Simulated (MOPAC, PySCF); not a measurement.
Constitutional and geometric isomers with formula C3H7Cl. All species are isolated molecules in the gas phase. One relaxed conformer stands for each flexible species; it need not be the lowest. Strings in code marks are SMILES.

Quantity: vertical ionisation energy (energy after one electron is removed minus that of the parent at the parent's geometry), in eV.

Level 1: B3LYP/6-31G* // PBE0-D3(BJ)/def2-TZVP (PySCF)
Level 2: PBE/6-31G* // PBE0-D3(BJ)/def2-TZVP (PySCF)
Level 3: minus the HOMO energy of HF/6-31G* // PBE0-D3(BJ)/def2-TZVP (PySCF)
Level 4: minus the HOMO energy of PM6 // PBE0-D3(BJ)/def2-TZVP (MOPAC)

```
species    level 2  level 3  level 4
---------  -------  -------  -------
`CC(C)Cl`    10.35    11.58    10.57
```

Problem. What does level 1 give for each?

Solution. 
- `CC(C)Cl`: 10.66
